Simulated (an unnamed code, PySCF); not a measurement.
**Smallest direct gap on the k points sampled of zinc-blende AlP at several levels of theory**

No measured value is used here.

```
level (code)           value (eV)
--------------------  -----------
LDA (unnamed code)                 3.09
PBE (unnamed code)                 3.29
HSE06 (unnamed code)               4.23
Hartree–Fock (PySCF)  10.58 ± 0.2
G0W0@PBE0 (PySCF)     4.76 ± 0.10
```

At these levels the smallest gap is indirect and lower: LDA 1.45, PBE 1.59, HSE06 2.27, Hartree–Fock 8.06, G0W0@PBE0 2.98 eV. Computed values are for a static lattice.  A ± on a computed value is a rough bar: the spread of its extrapolation, a floor set from checks against published values, or a statistical error. Values are at the measured cell. Cutoffs and k meshes differ between the levels. The unnamed code's density-functional and Hartree–Fock values are scalar-relativistic unless marked +SOC, with PAW data made under PBE.

The unnamed code is a quantum-chemistry and plane-wave program.
